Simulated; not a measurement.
Species: Ti, charge 0, triplet.

Total energies in hartree. Open shells are spin-unrestricted; no spin-orbit coupling. The -DK rows use spin-free X2C, correlate 3s3p of the metal (1s2s2p frozen) and give its partners the cc-pVXZ-DK valence sets. Open-shell metal atoms are single determinants of the lowest configuration found, not pure terms.

```csv
species,HF/cc-pwCVTZ-DK,CCSD(T)/cc-pwCVTZ-DK,HF/cc-pwCVQZ-DK,CCSD(T)/cc-pwCVQZ-DK,CCSDT(Q)/cc-pwCVTZ-DK
1: Ti (triplet),-852.75047,-853.16594,-852.75171,-853.18299,-853.16733
2: Ti+ (quartet),-852.54628,-852.91676,-852.54754,-852.93326,-852.91731
```

**Question.** Work out the first ionisation energy (Ti+ (quartet) against Ti (triplet)) in eV: take Hartree-Fock from cc-pwCVQZ-DK, extrapolate the CCSD(T) correlation energy as X^-3 (X = 3, 4), and add CCSDT(Q) - CCSD(T) in cc-pwCVTZ-DK. 1 hartree = 27.211 eV.

**Answer.** 
Species 1: correlation (64·(-0.43128) - 27·(-0.41547))/37 = -0.44282; step -0.00139; E1 = -852.75171 + (-0.44282) + (-0.00139) = -853.19592
Species 2: correlation (64·(-0.38572) - 27·(-0.37048))/37 = -0.39684; step -0.00055; E2 = -852.54754 + (-0.39684) + (-0.00055) = -852.94493
-1·E1 +1·E2 = 0.25099 hartree = 6.83 eV. Measured: 6.83 eV (NIST values in pymatgen's periodic table), between the lowest fine-structure levels. The composite differs from it by +0.00 eV; spin-orbit terms and the partners' cores are not in it.
